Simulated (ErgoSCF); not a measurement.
# PH2F (SMILES FP) at 4 levels

We compute a comparison of 4 runs (HF/cc-pVDZ, BP86/STO-2G, B3LYP/4-31G, B3P86(VWN5)/Ahlrichs VTZ) of PH2F. 

The calculation is run with ErgoSCF 3.8.

### Step 1. The molecule

PH2F has 4 atoms, charge 0, and is taken as a singlet. As SMILES, `FP`. The coordinates come from a GFN2-xTB relaxation.

Bond lengths: F1–P2 1.632 Å, P2–H3 1.406 Å, P2–H4 1.406 Å. Angles: F1–P2–H3 93.5°, F1–P2–H4 93.5°, H3–P2–H4 91.6°.

### Step 2. A single-point energy at HF/cc-pVDZ (Cartesian functions) (run 1)

molecule.xyz

```xyz
4
FH2P
F      1.160540     0.668850    -0.222660
P     -0.072030    -0.369080    -0.479670
H     -1.053910     0.574260    -0.129560
H     -0.034600    -0.874030     0.831900
```

The basis set cc-pVDZ is read from a file made from the Basis Set Exchange's data (not shown).

On the command line:

```bash
$ ergo -m molecule.xyz -e 'set_nthreads(1)' -e 'scf.max_number_of_iterations = 91' -e 'scf.output_mulliken_pop = 1' -e 'tmpdir = "."' -e 'scf.convergence_threshold = 5e-07' -e 'basis = "cc-pVDZ"' -e 'use_6_d_functions = 1' -e 'run "HF"'
```

Log:

```text
[...]
INMA  use_6_d_functions := 1
[...]
INSC Energy   1 =       -200.20830134579
[...]
INDE PURIFICATION CONVERGED after 43 iterations
[...]
INDE PURIFICATION CONVERGED after 38 iterations
[...]
INDE PURIFICATION CONVERGED after 31 iterations
[...]
INDE PURIFICATION CONVERGED after 31 iterations
[...]
INDE E(LUMO) - E(HOMO) <=          0.61660494018 =         16.77867526876 eV
[...]
INSC Energy  13 =       -441.34067302760  ( diff     -0.000000000035982 )
[...]
RESC CONVERGED after  13 iterations.
RESC FINAL ENERGY:       -441.34067302760
[...]
INSC SCF: dipole_moment_x [atomic units] =      -0.66479849
INSC SCF: dipole_moment_y [atomic units] =      -0.38943126
INSC SCF: dipole_moment_z [atomic units] =       0.11800945
[...]
```

Run time: 24 s. Hardware: 1 thread of Intel Xeon at 2.50GHz (Skylake/Cascade Lake), shared host.

### Step 3. The vertical excitations at BP86/STO-2G (run 2)

ergo.in

```
set_nthreads(1)
molecule_inline Angstrom
F        1.160540       0.668850      -0.222660
P       -0.072030      -0.369080      -0.479670
H       -1.053910       0.574260      -0.129560
H       -0.034600      -0.874030       0.831900
EOF
scf.max_number_of_iterations = 80
use_6_d_functions = 1
lr.max_iterations = 30
basis = "STO-2G"
scf.output_mulliken_pop = 1
tmpdir = "."
scf.use_diagonalization = 1
spin_polarization = 0
get_excited_state "BP86" 2
```

On the command line:

```bash
$ ergo ergo.in
```

Log:

```text
[...]
INMA  use_6_d_functions := 1
[...]
INSC Energy   1 =       -400.91708715623
[...]
INDE E_LUMO =          0.13189662434
[...]
INSC Energy  25 =       -424.69619706034  ( diff      0.000000000000000 )
[...]
RESC CONVERGED after  25 iterations.
RESC FINAL ENERGY:       -424.69619706034
[...]
INSC SCF: dipole_moment_x [atomic units] =       0.04650103
INSC SCF: dipole_moment_y [atomic units] =       0.31657560
INSC SCF: dipole_moment_z [atomic units] =       0.42756085
[...]
```

Standard output:

```text
Inline main molecule with 4 atoms.
Step  1: ssize:   4 |r|=     0.155341 shift=  0.257165
Step  2: ssize:   8 |r|=    0.0331849 shift=  0.243198
Step  3: ssize:  12 |r|=    0.0114245 shift=  0.242283
Step  4: ssize:  16 |r|=   0.00341746 shift=  0.242175
STATE 1 TRANSITION MOMENT:             0.262557 ENERGY             6.589578 eV
STATE 2 TRANSITION MOMENT:           -0.0207629 ENERGY             7.118416 eV
STATE 1 TRANSITION MOMENT:             0.117445 ENERGY             6.589578 eV
STATE 2 TRANSITION MOMENT:            0.0296154 ENERGY             7.118416 eV
STATE 1 TRANSITION MOMENT:            -0.101671 ENERGY             6.589578 eV
STATE 2 TRANSITION MOMENT:           -0.0196934 ENERGY             7.118416 eV
Eigenvalue  1:     0.242162525 Tran.Mom.:     0.305068285
Eigenvalue  2:     0.261596959 Tran.Mom.:    0.0411824855
```

Wall time 9.1 s (1 thread of Intel Xeon at 2.50GHz (Skylake/Cascade Lake), shared host).

The roots found:

```tsv
excited state	energy (eV)	strength
1	6.590	0.0150
2	7.118	0.0003
```

Run 3 isn't shown in full; the table further down has it.

### Step 4. The vertical excitations at B3P86(VWN5)/Ahlrichs VTZ (run 4)

geom.xyz

```xyz
4
FH2P
F      1.160540     0.668850    -0.222660
P     -0.072030    -0.369080    -0.479670
H     -1.053910     0.574260    -0.129560
H     -0.034600    -0.874030     0.831900
```

run.inp

```
set_nthreads(1)
lr.max_iterations = 30
XC.type = "GC2"
basis = "Ahlrichs-VTZ"
scf.use_diagonalization = 1
charge = 0
scf.output_mulliken_pop = 1
scf.max_number_of_iterations = 80
tmpdir = "."
scf.convergence_threshold = 1e-06
molecule "geom.xyz"
get_excited_state "B3P86" 2
```

On the command line:

```bash
$ ergo run.inp
```

Log:

```text
[...]
INDF Weighted mixed functional:
[...]
INSC Energy   1 =       -223.44928700031
[...]
INDE E_LUMO =         -0.03977434736
[...]
INSC Energy  15 =       -442.34805739809  ( diff     -0.000000000420926 )
[...]
RESC CONVERGED after  15 iterations.
RESC FINAL ENERGY:       -442.34805739809
[...]
INSC SCF: dipole_moment_x [atomic units] =      -0.81502370
INSC SCF: dipole_moment_y [atomic units] =      -0.40565745
INSC SCF: dipole_moment_z [atomic units] =       0.25282139
[...]
```

The script printed:

```text
Step  1: ssize:   4 |r|=     0.172853 shift=  0.228544
Step  2: ssize:   8 |r|=    0.0850149 shift=  0.218938
Step  3: ssize:  12 |r|=    0.0189283 shift=  0.217091
Step  4: ssize:  16 |r|=   0.00948783 shift=  0.216911
Step  5: ssize:  20 |r|=   0.00334597 shift=  0.216871
Step  6: ssize:  24 |r|=   0.00111732 shift=  0.216868
Step  7: ssize:  28 |r|=      0.00512 shift=  0.277380
Step  8: ssize:  30 |r|=   0.00180817 shift=  0.277363
STATE 1 TRANSITION MOMENT:             0.512834 ENERGY             5.901269 eV
STATE 2 TRANSITION MOMENT:             0.109155 ENERGY             7.547390 eV
STATE 1 TRANSITION MOMENT:             0.237184 ENERGY             5.901269 eV
STATE 2 TRANSITION MOMENT:            -0.155105 ENERGY             7.547390 eV
STATE 1 TRANSITION MOMENT:            -0.186591 ENERGY             5.901269 eV
STATE 2 TRANSITION MOMENT:             0.102981 ENERGY             7.547390 eV
Eigenvalue  1:     0.216867633 Tran.Mom.:     0.595038674
Eigenvalue  2:     0.277361451 Tran.Mom.:     0.215818124
```

Wall time 25 s (1 thread of Intel Xeon at 2.50GHz (Skylake/Cascade Lake), shared host).

The roots found:

```tsv
excited state	energy (eV)	strength
1	5.901	0.0512
2	7.547	0.0086
```

### Step 5. All runs side by side

```tsv
run	level	task	solver	SCF iteration cap	energy (Eh)	dipole moment (D)	wall time
1	HF/cc-pVDZ (Cartesian functions)	energy	purification	91	-441.340673	1.98	24 s
2	BP86/STO-2G	excited	diagonalisation	80	-424.696197	1.36	9.1 s
3	B3LYP/4-31G	excited	diagonalisation	80	-441.647262	2.26	9.9 s
4	B3P86(VWN5)/Ahlrichs VTZ	excited	diagonalisation	80	-442.348057	2.40	25 s
```

### Step 6. Results

| quantity | value |
| --- | --- |
| run 4: total energy | -442.34806 Eh |
| run 4: dipole moment | 2.40 D |
| run 4: lowest excitation energy | 5.90 eV |

The dipole moment runs from 1.36 D (BP86/STO-2G) to 2.40 D (B3P86(VWN5)/Ahlrichs VTZ). The two ends differ in method and basis. Totals of different functionals can't be ranked against each other. In run 2 the basis is minimal, so dipoles, gaps and forces are rough. All runs together took 67 s, the longest 25 s.
